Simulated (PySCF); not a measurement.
Gas-phase reaction: 3 t-C₂H₂Cl₂ → 4 CCl + 2 CH₃Cl

Computed with PySCF and rigid-rotor harmonic-oscillator thermochemistry at 1 bar. † marks an energy on the PBE0/def2-TZVP geometry and frequencies; other levels use their own. MP2 freezes the core. 6-31G* has spherical d functions here. Open shells (unrestricted): CCl (multiplicity 2); the rest are closed-shell singlets. Spin-orbit splitting is ignored; it lowers the true energy and changes the entropy of CCl. MP2 isn't extrapolated to the basis-set limit.

| level | ΔH°(298 K), kJ |
|---|---|
| HF/6-31G* | 1229 |
| HF/def2-TZVP† | … |
| MP2/def2-SVP† | 1682 |
| MP2/def2-TZVPP† | 1663 |
| PBE/def2-TZVP† | … |
| PBE0/def2-SVP† | 1638 |
| PBE0/def2-TZVP | 1575 |
| LDA/def2-TZVP† | … |
| ωB97M-V/def2-TZVP† | 1557 |
| ωB97X-V/def2-TZVP† | … |

Complete the blanks.


- HF/def2-TZVP†, ΔH°(298 K), kJ: 1196
- PBE/def2-TZVP†, ΔH°(298 K), kJ: 1571
- LDA/def2-TZVP†, ΔH°(298 K), kJ: 1828
- ωB97X-V/def2-TZVP†, ΔH°(298 K), kJ: 1548
